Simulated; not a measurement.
Input (PBE0/6-31G*):

Input:
```yaml
crystal:
  periodic: [false, false, false]
  atoms:
    - {symbol: C, position_ang: [1.18117604, -0.36779598, 0.01854416]}
    - {symbol: C, position_ang: [-0.00115998, 0.51798809, -0.05691682]}
    - {symbol: O, position_ang: [-1.20555268, -0.12470547, 0.10015001]}
    - {symbol: H, position_ang: [-1.92525557, 0.50464161, -0.01377086]}
    - {symbol: H, position_ang: [-0.00116302, 1.40815434, -0.67836497]}
    - {symbol: H, position_ang: [2.09806429, 0.22204659, -0.00681776]}
    - {symbol: H, position_ang: [1.17235960, -0.95240933, 0.94267001]}
    - {symbol: H, position_ang: [1.22031985, -1.08594199, -0.81468055]}
basis:
  gaussian:
    orbitals: 6-31G*
hamiltonian:
  xc: {name: PBE0}
magnetization: {spin_polarized: true, initial_magnetization: 1}
```

End of the output:

```
integrals: 0.01 GiB planned
576 factors; integrals over basis functions are off by at most 1.0e-3 eV
mean field: 0.19 GiB planned
mean field evaluation 1: about -4191.8975 eV, gradient 3.1e1 eV
mean field evaluation 2: about -4191.0053 eV, gradient 3.5e1 eV
mean field evaluation 4: about -4195.8472 eV, gradient 1.3e0 eV
mean field evaluation 8: about -4195.8497 eV, gradient 2.2e-2 eV
mean field -4195.84969297 eV, -154.1946321677 hartree, gradient 2.9e-5 eV, S^2 0.753658; 0 other end points of the search recorded, 0 dependent functions left out
reference -4195.84970693 eV, -154.1946326805 hartree; 13, 12 occupied and 42, 43 virtual orbitals, 576 factors
Total energy: -4195.84970693 eV, -154.1946326805 hartree
```
